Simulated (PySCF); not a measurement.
CH3F, charge -1, doublet, at the geometry of the source list (a state made from the parent by changing its charge; the spin is typed, not shown lowest) (in this run its highest filled SCF level lies above zero, so its values depend strongly on the basis, on diffuse functions most of all); MP2/cc-pVDZ (PySCF).

PySCF was given this input:
```python
from pyscf import gto, scf, mp

mol = gto.Mole()
mol.atom = '''
    C    -0.068600    0.010300    0.007200
    F     1.272400   -0.191100   -0.132900
    H    -0.326100   -0.144400    1.055800
    H    -0.290900    1.033000   -0.300300
    H    -0.586800   -0.707800   -0.629800
'''
mol.basis = 'cc-pvdz'
mol.charge = -1
mol.spin = 1
mol.verbose = 4
mol.build()

mf = scf.UHF(mol)
mf.kernel()

pt = mp.MP2(mf)
pt.kernel()
print('E(MP2) = %.10f' % pt.e_tot)
```

It wrote (shortened):

```
PySCF version 2.14.0

[INPUT] verbose = 4
[INPUT] num. atoms = 5
[INPUT] num. electrons = 19
[INPUT] charge = -1
[INPUT] spin (= nelec alpha-beta = 2S) = 1
[INPUT] symmetry False subgroup None
[INPUT] Mole.unit = angstrom
[INPUT] Symbol           X                Y                Z      unit          X                Y                Z       unit  Magmom
[INPUT]  1 C     -0.068600000000   0.010300000000   0.007200000000 AA   -0.129635212145   0.019464179083   0.013606028097 Bohr   0.0
[INPUT]  2 F      1.272400000000  -0.191100000000  -0.132900000000 AA    2.404487520897  -0.361126662404  -0.251144601955 Bohr   0.0
[INPUT]  3 H     -0.326100000000  -0.144400000000   1.055800000000 AA   -0.616239689221  -0.272876452387   1.995172842316 Bohr   0.0
[INPUT]  4 H     -0.290900000000   1.033000000000  -0.300300000000 AA   -0.549721329636   1.952087086676  -0.567484755207 Bohr   0.0
[INPUT]  5 H     -0.586800000000  -0.707800000000  -0.629800000000 AA   -1.108891289895  -1.337548150967  -1.190149513251 Bohr   0.0

nuclear repulsion = 37.7476420864352
number of shells = 19
number of NR pGTOs = 73
number of NR cGTOs = 43
basis = cc-pvdz
ecp = {}

******** <class 'pyscf.scf.uhf.UHF'> ********
method = UHF
initial guess = minao
damping factor = 0
level_shift factor = 0
DIIS = <class 'pyscf.scf.diis.CDIIS'>
diis_start_cycle = 1
diis_space = 8
diis_damp = 0
SCF conv_tol = 1e-09
SCF conv_tol_grad = None
SCF max_cycles = 50
direct_scf = True
direct_scf_tol = 1e-13
number electrons alpha = 10  beta = 9
Set gradient conv threshold to 3.16228e-05
init E= -139.051261120077

cycle= 1 E= -138.829429797463  delta_E= 0.222  |g|= 0.29  |ddm|=  7.1
cycle= 2 E= -138.854792129151  delta_E= -0.0254  |g|= 0.154  |ddm|= 0.532
cycle= 3 E= -138.862412427187  delta_E= -0.00762  |g|= 0.0232  |ddm|= 0.262
cycle= 4 E= -138.862860033395  delta_E= -0.000448  |g|= 0.00463  |ddm|= 0.142
cycle= 5 E= -138.862890682705  delta_E= -3.06e-05  |g|= 0.00167  |ddm|= 0.0378
cycle= 6 E= -138.862896896401  delta_E= -6.21e-06  |g|= 0.00076  |ddm|= 0.0211
cycle= 7 E= -138.862898290662  delta_E= -1.39e-06  |g|= 0.000372  |ddm|= 0.00959
cycle= 8 E= -138.862898758612  delta_E= -4.68e-07  |g|= 0.000123  |ddm|= 0.00792
cycle= 9 E= -138.862898810453  delta_E= -5.18e-08  |g|= 3.62e-05  |ddm|= 0.00275
cycle= 10 E= -138.862898815111  delta_E= -4.66e-09  |g|= 1.92e-05  |ddm|= 0.000745
cycle= 11 E= -138.862898816824  delta_E= -1.71e-09  |g|= 6.09e-06  |ddm|= 0.000582
cycle= 12 E= -138.862898817002  delta_E= -1.79e-10  |g|= 1.74e-06  |ddm|= 0.000196
Extra cycle  E= -138.862898817009  delta_E= -6.48e-12  |g|= 1.06e-06  |ddm|= 1.87e-05
converged SCF energy = -138.862898817009  <S^2> = 0.75589502  2S+1 = 2.0058864

******** <class 'pyscf.mp.ump2.UMP2'> ********
nocc = (np.int64(10), np.int64(9)), nmo = (43, 43)
E(UMP2) = -139.214307132043  E_corr = -0.351408315033882
E(SCS-UMP2) = -139.207312016917  E_corr = -0.344413199907787
E_corr(same-spin) = -0.0891655132302368
E_corr(oppo-spin) = -0.262242801803645
E(MP2) = -139.2143071320
```
